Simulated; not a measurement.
# Molecular dynamics of C2H3F2, charge -1

Input file:

```yaml
crystal:
  periodic: [false, false, false]
  atoms:
    - { symbol: F, position_ang: [-0.825313, 0.730692, -1.508812] }
    - { symbol: C, position_ang: [-0.916517, -0.036051, -0.264653] }
    - { symbol: C, position_ang: [0.441893, -0.21245, 0.239139] }
    - { symbol: F, position_ang: [1.121577, -1.432246, -0.194858] }
    - { symbol: H, position_ang: [-1.423789, 0.656804, 0.450228] }
    - { symbol: H, position_ang: [0.421273, -0.283339, 1.347176] }
    - { symbol: H, position_ang: [1.180875, 0.57659, -0.06823] }
total_charge: -1
basis:
  gaussian: { orbitals: def2-SVP }
hamiltonian:
  xc: b3lyp
  dispersion: d4
md:
  timestep: 1.0
  n_steps: 150
  ensemble: nvt_nose_hoover
  temperature: 500.0
  initial_velocities: maxwell_boltzmann
  seed: 80145
```

Command:

```bash
$ dft run input.yaml --threads 1 --pin off --max-ram 2048MiB --backend cpu --events-out ev --progress --plain --runs-dir out
```

It starts from a relaxed structure.

Output, in part (step lines, the closing report, with atoms numbered from 0):

```
md step     0: t =     0.00 fs  T =   500.0 K  F+E_penalty+E_count = -7548.90614593 eV  E_kin = 0.323150 eV  conserved = -7548.58299593 eV  (24 SCF iters)
[... lines left out ...]
Total energy: -7548.75031317 eV, -277.4114572824 hartree
Atom 0 at    -0.913879     0.844132    -1.494602 Å, force    -0.005373    -0.158735     0.123298 eV/Å
Atom 1 at    -0.884062    -0.070886    -0.366425 Å, force     0.030590     0.496853     0.995584 eV/Å
Atom 2 at     0.445920    -0.147792     0.180108 Å, force    -0.670958    -1.691302    -0.119858 eV/Å
Atom 3 at     1.189221    -1.553488    -0.090928 Å, force    -0.157065     0.735498     0.104289 eV/Å
Atom 4 at    -1.554555     0.364560     0.431851 Å, force     0.050174    -0.124850    -0.590216 eV/Å
Atom 5 at     0.557108    -0.144488     1.278728 Å, force    -0.183971    -0.011146     0.016370 eV/Å
Atom 6 at     1.135443     0.521682    -0.291983 Å, force     0.936604     0.753682    -0.529466 eV/Å
Dipole moment:     0.204798     0.391271     0.221394 e Å
```

The steps, from the saved trajectory:

```json
{"time (fs)": "0.0", "T (K)": "500", "potential energy less start (eV)": "0.000", "conserved less start (meV/atom)": "0.00"}
{"time (fs)": "5.0", "T (K)": "264", "potential energy less start (eV)": "0.154", "conserved less start (meV/atom)": "0.27"}
{"time (fs)": "10.0", "T (K)": "134", "potential energy less start (eV)": "0.239", "conserved less start (meV/atom)": "0.38"}
{"time (fs)": "15.0", "T (K)": "267", "potential energy less start (eV)": "0.155", "conserved less start (meV/atom)": "0.37"}
{"time (fs)": "20.0", "T (K)": "316", "potential energy less start (eV)": "0.126", "conserved less start (meV/atom)": "0.55"}
{"time (fs)": "25.0", "T (K)": "262", "potential energy less start (eV)": "0.163", "conserved less start (meV/atom)": "0.57"}
{"time (fs)": "30.0", "T (K)": "157", "potential energy less start (eV)": "0.232", "conserved less start (meV/atom)": "0.57"}
{"time (fs)": "35.0", "T (K)": "224", "potential energy less start (eV)": "0.192", "conserved less start (meV/atom)": "0.57"}
{"time (fs)": "40.0", "T (K)": "319", "potential energy less start (eV)": "0.133", "conserved less start (meV/atom)": "0.49"}
{"time (fs)": "45.0", "T (K)": "238", "potential energy less start (eV)": "0.189", "conserved less start (meV/atom)": "0.40"}
{"time (fs)": "50.0", "T (K)": "226", "potential energy less start (eV)": "0.200", "conserved less start (meV/atom)": "0.36"}
{"time (fs)": "55.0", "T (K)": "277", "potential energy less start (eV)": "0.170", "conserved less start (meV/atom)": "0.21"}
{"time (fs)": "60.0", "T (K)": "214", "potential energy less start (eV)": "0.215", "conserved less start (meV/atom)": "0.28"}
{"time (fs)": "65.0", "T (K)": "305", "potential energy less start (eV)": "0.163", "conserved less start (meV/atom)": "0.50"}
{"time (fs)": "70.0", "T (K)": "405", "potential energy less start (eV)": "0.108", "conserved less start (meV/atom)": "0.49"}
{"time (fs)": "75.0", "T (K)": "137", "potential energy less start (eV)": "0.291", "conserved less start (meV/atom)": "0.83"}
{"time (fs)": "80.0", "T (K)": "222", "potential energy less start (eV)": "0.241", "conserved less start (meV/atom)": "0.81"}
{"time (fs)": "85.0", "T (K)": "438", "potential energy less start (eV)": "0.110", "conserved less start (meV/atom)": "0.55"}
{"time (fs)": "90.0", "T (K)": "397", "potential energy less start (eV)": "0.148", "conserved less start (meV/atom)": "0.31"}
{"time (fs)": "95.0", "T (K)": "230", "potential energy less start (eV)": "0.265", "conserved less start (meV/atom)": "0.39"}
{"time (fs)": "100.0", "T (K)": "234", "potential energy less start (eV)": "0.268", "conserved less start (meV/atom)": "0.40"}
{"time (fs)": "105.0", "T (K)": "509", "potential energy less start (eV)": "0.101", "conserved less start (meV/atom)": "0.30"}
{"time (fs)": "110.0", "T (K)": "505", "potential energy less start (eV)": "0.123", "conserved less start (meV/atom)": "0.59"}
{"time (fs)": "115.0", "T (K)": "215", "potential energy less start (eV)": "0.324", "conserved less start (meV/atom)": "0.70"}
{"time (fs)": "120.0", "T (K)": "231", "potential energy less start (eV)": "0.320", "conserved less start (meV/atom)": "0.80"}
{"time (fs)": "125.0", "T (K)": "568", "potential energy less start (eV)": "0.114", "conserved less start (meV/atom)": "0.58"}
{"time (fs)": "130.0", "T (K)": "401", "potential energy less start (eV)": "0.238", "conserved less start (meV/atom)": "0.69"}
{"time (fs)": "135.0", "T (K)": "225", "potential energy less start (eV)": "0.362", "conserved less start (meV/atom)": "0.80"}
{"time (fs)": "140.0", "T (K)": "256", "potential energy less start (eV)": "0.350", "conserved less start (meV/atom)": "0.89"}
{"time (fs)": "145.0", "T (K)": "368", "potential energy less start (eV)": "0.284", "conserved less start (meV/atom)": "0.69"}
{"time (fs)": "150.0", "T (K)": "581", "potential energy less start (eV)": "0.156", "conserved less start (meV/atom)": "0.39"}
```

The run went to its last step. The conserved energy stayed within 0.9 meV per atom of its start (net change 0.39 meV per atom), so the integration is sound. The mean temperature of the second half is 31 % below the set value. A run of 0.15 ps of so small a system gives no equilibrium averages. Limits of this set-up: an anion without diffuse functions, the dipole of an ion depends on the origin.

The same pairs are bonded in the first frame and the last. Pairs count as bonded within 1.25 times the sum of covalent radii (0.12 Å more for H–H).

Last frame:

```xyz
7
Properties=species:S:1:pos:R:3
F -0.914 0.844 -1.495
C -0.884 -0.071 -0.366
C 0.446 -0.148 0.180
F 1.189 -1.554 -0.091
H -1.555 0.365 0.432
H 0.557 -0.144 1.279
H 1.135 0.522 -0.292
```

The run took 2.9 min on 1 thread of Intel(R) Xeon(R) 6975P-C (Granite Rapids), with other jobs on the host, peak memory 0.14 GiB.
